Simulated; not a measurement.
Singlet and triplet states: CXY, Y = methyl. Isolated molecules, 0 K electronic values unless said otherwise. Strings in code marks are SMILES.

Quantity: adiabatic spin-state energy, in kcal/mol. Some species have an unstable restricted or a spin-contaminated DFT solution; their geometries come from it and their DFT energies are left out. Coupled cluster starts from unrestricted HF for open shells and from restricted HF for singlets.

Starting species: `C[C]Cl` (neutral, multiplicity 1). Species formed or compared: `C[C]Cl`: multiplicity 3 minus multiplicity 1 (neutral, multiplicity 3), with this geometry (Å):

```xyz
6

C     -0.5124     0.0374    -0.0432
C      0.8078    -0.5835    -0.2321
Cl     2.3101    -0.0403     0.2681
H     -1.2786    -0.5917    -0.4998
H     -0.7601     0.1502     1.0203
H     -0.5669     1.0279    -0.5133
```

Problem. Predict the adiabatic spin-state energy from frozen-core fic-MRCISD+Q@CASSCF(2e,2o)/cc-pVTZ // B3LYP-D3(BJ)/def2-TZVP.

Solution. 8.84 kcal/mol.
